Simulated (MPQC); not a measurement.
# A workflow on doublet [BSiH3]+

Wanted: a single-point energy (doublet [BSiH3]+, USVWN5/pcseg-0), then the energy (triplet BSiH3, USVWN5/pcseg-1), then the energy (triplet BSiH3, USVWN5/pcseg-2) of BH3Si. 

The results are computed with MPQC 2.3.1.

2 further runs of the same task are left out: 2 set aside as unsound or not needed. Runs told in other sessions of the task aren't counted.

### 1 The structure to begin with

[BSiH3]+: 5 atoms, total charge +1, spin state doublet. As SMILES of the parent species, `B[SiH]`. The coordinates come from a GFN2-xTB relaxation. That shape belongs to the parent species and isn't relaxed for this state.

Bond lengths: B1–Si2 1.878 Å, B1–H3 1.179 Å, B1–H4 1.176 Å, Si2–H5 1.476 Å. Angles: B1–Si2–H5 134.9°, Si2–B1–H3 120.6°, Si2–B1–H4 121.0°, H3–B1–H4 118.4°.

### 2 A single-point energy at USVWN5/pcseg-0 (run 1)

Input file run.in:

```
molecule<Molecule>: (
    symmetry = c1
    unit = bohr
    { atoms geometry } = {
        B  [ -0.39066308  -1.33824735   0.23937161 ]
        Si [ 1.43766584   1.56743333  -0.66223562 ]
        H  [ -2.46361705  -1.17304749   1.03844230 ]
        H  [ 0.49811291  -3.36322117   0.01899175 ]
        H  [ 0.91848249   4.30706378  -0.63457003 ]
    }
)
basis<GaussianBasisSet>: (
    name = "pcseg-0"
    molecule = $:molecule
    basisdir = "."
    puream = yes
)
mpqc: (
    checkpoint = no
    savestate = no
    restart = no
    do_energy = yes
    do_gradient = no
    optimize = no
    mole<UKS>: (
        molecule = $:molecule
        basis = $:basis
        total_charge = 1
        multiplicity = 2
        memory = 1000000000
        print_evals = yes
        print_npa = yes
        maxiter = 70
        value_accuracy = 1e-08
        functional<StdDenFunctional>: ( name = "SVWN5" )
        integrator<RadialAngularIntegrator>: ( grid = fine )
        guess_wavefunction<HSOSHF>: (
            molecule = $:molecule
            total_charge = 1
            multiplicity = 2
            memory = 1000000000
            value_accuracy = 1e-3
            basis<GaussianBasisSet>: (
                name = "STO-3G"
                molecule = $:molecule
            )
            guess_wavefunction<ExtendedHuckelWfn>: (
                molecule = $:molecule
                total_charge = 1
                multiplicity = 2
                basis<GaussianBasisSet>: (
                    name = "STO-3G"
                    molecule = $:molecule
                )
            )
        )
    )
)
```

The basis set pcseg-0 is read from a file made from the Basis Set Exchange's data (not shown).

The run is started by

```bash
mpqc run.in > run.out
```

Output:

```text
MPQC: Massively Parallel Quantum Chemistry
                                   Version 2.3.1

  Using IntegralV3 by default for molecular integrals evaluation

      HSOSSCF::init: total charge = 1

      docc = [ 10 ]
      socc = [ 1 ]

  USCF::init: total charge = 1

  alpha = [ 11 ]
  beta  = [ 10 ]

  Molecular formula H3BSi

  The following keywords in "run.in" were ignored:
    mpqc:mole:guess_wavefunction:guess_wavefunction:multiplicity

  MPQC options:
    matrixkit     = <ReplSCMatrixKit>
    restart       = no
    checkpoint    = no
    savestate     = no
    do_energy     = yes
    do_gradient   = no
    optimize      = no
    write_pdb     = no
    print_mole    = yes
    print_timings = yes

  SCF::compute: energy accuracy = 1.0000000e-08

[... 22 lines left out ...]
      iter     2 energy = -308.0900419792 delta = 3.88143e-01
[... 11 lines left out ...]
      total scf energy = -311.3785901258
[... 23 lines left out ...]
  iter     4 energy = -313.8243196708 delta = 2.49025e-03
[... 7 lines left out ...]
  iter     8 energy = -313.8249519632 delta = 3.23364e-04
[... 8 lines left out ...]
  iter    62 energy = -313.8249625159 delta = 1.51474e-07
[... 4 lines left out ...]
  Integrated electron density error = 0.000000108789
[... 1 line left out ...]
  Integrated electron density error = 0.000000108787
  iter    66 energy = -313.8249625159 delta = 1.23956e-07
  Integrated electron density error = 0.000000108786
[... 1 line left out ...]
  Integrated electron density error = 0.000000108785
[... 1 line left out ...]
  Integrated electron density error = 0.000000108783
[... 1 line left out ...]
  Integrated electron density error = 0.000000108783
  iter    70 energy = -313.8249625159 delta = 9.99312e-08
[... 1 line left out ...]
  <S^2>exact = 0.750000
  <S^2>      = 0.752800

  total scf energy = -313.8249625159
ERROR: SC EXCEPTION RAISED:
terminate called after throwing an instance of 'sc::ToleranceExceeded'
```

Wall time 8.7 s (1 thread of Arm Neoverse V2, shared host).

No converged result was reached.

### 3 Triplet neutral BSiH3: the energy at USVWN5/pcseg-1 (run 2)

Changes to run.in since step 2:

```diff
@@ -12,3 +12,3 @@
 basis<GaussianBasisSet>: (
-    name = "pcseg-0"
+    name = "pcseg-1"
     molecule = $:molecule
@@ -27,4 +27,4 @@
         basis = $:basis
-        total_charge = 1
-        multiplicity = 2
+        total_charge = 0
+        multiplicity = 3
         memory = 1000000000
@@ -38,4 +38,4 @@
             molecule = $:molecule
-            total_charge = 1
-            multiplicity = 2
+            total_charge = 0
+            multiplicity = 3
             memory = 1000000000
@@ -48,4 +48,4 @@
                 molecule = $:molecule
-                total_charge = 1
-                multiplicity = 2
+                total_charge = 0
+                multiplicity = 3
                 basis<GaussianBasisSet>: (
```

The basis set pcseg-1 is read from a file made from the Basis Set Exchange's data (not shown).

The run is started by

```bash
mpqc run.in > run.out
```

Output:

```text
MPQC: Massively Parallel Quantum Chemistry
[...]
      HSOSSCF::init: total charge = 0
[...]
      iter     1 energy = -263.9406185317 delta = 4.27332e-01
[...]
  Integrated electron density error = -0.000091888217
  iter     1 energy = -314.3757389062 delta = 1.76864e-01
  Integrated electron density error = -0.000052306092
  iter     2 energy = -314.5158391461 delta = 2.98793e-02
[...]
  Integrated electron density error = 0.000001275076
  iter    26 energy = -314.5276734083 delta = 4.79859e-08
  Integrated electron density error = 0.000001275078
  iter    27 energy = -314.5276734083 delta = 2.61443e-08
  Integrated electron density error = 0.000001275079
  iter    28 energy = -314.5276734083 delta = 1.80137e-08
  Integrated electron density error = 0.000001275081
  iter    29 energy = -314.5276734083 delta = 1.67911e-08
[...]
  <S^2>      = 2.001540
  total scf energy = -314.5276734083
Value of the MolecularEnergy: -314.5276734083
[...]
        symmetry = c1
[...]
        nbasis = 47
[...]
      nalpha = 12
      nbeta = 10
[...]
```

Run time: 8.1 s. Hardware: 1 thread of Arm Neoverse V2, shared host.

### 4 Triplet neutral BSiH3: a single-point energy at USVWN5/pcseg-2 (run 3)

Changes to run.in since step 3:

```diff
@@ -12,3 +12,3 @@
 basis<GaussianBasisSet>: (
-    name = "pcseg-1"
+    name = "pcseg-2"
     molecule = $:molecule
```

The basis set pcseg-2 is read from a file made from the Basis Set Exchange's data (not shown).

The run is started by

```bash
mpqc run.in > run.out
```

Output:

```text
MPQC: Massively Parallel Quantum Chemistry
[...]
      HSOSSCF::init: total charge = 0
[...]
      iter     1 energy = -263.9406185317 delta = 4.27332e-01
[...]
  Integrated electron density error = -0.000096159849
  iter     1 energy = -314.2891623704 delta = 6.98388e-02
  Integrated electron density error = -0.000042754421
  iter     2 energy = -314.5455298154 delta = 1.28635e-02
[...]
  Integrated electron density error = -0.000001069120
  iter    24 energy = -314.5676795344 delta = 4.49562e-08
  Integrated electron density error = -0.000001069120
  iter    25 energy = -314.5676795344 delta = 2.93874e-08
  Integrated electron density error = -0.000001069118
  iter    26 energy = -314.5676795344 delta = 1.71785e-08
  Integrated electron density error = -0.000001069116
  iter    27 energy = -314.5676795344 delta = 1.60969e-08
[...]
  <S^2>      = 2.001811
  total scf energy = -314.5676795344
Value of the MolecularEnergy: -314.5676795344
[...]
        symmetry = c1
[...]
        nbasis = 106
[...]
      nalpha = 12
      nbeta = 10
[...]
```

Run time: 58 s. Hardware: 1 thread of Arm Neoverse V2, shared host; peak memory 0.52 GiB.

### 5 Results

| quantity | value |
| --- | --- |
| triplet neutral BSiH3, run 2: total energy | -314.52767 Eh |
| triplet neutral BSiH3, run 2: ⟨S²⟩ | 2.002 |
| triplet neutral BSiH3, run 3: total energy | -314.56768 Eh |
| triplet neutral BSiH3, run 3: ⟨S²⟩ | 2.002 |
| run 1, USVWN5/pcseg-0 | no result (not converged) |

What this shows: 1 of the 3 runs did not end normally.
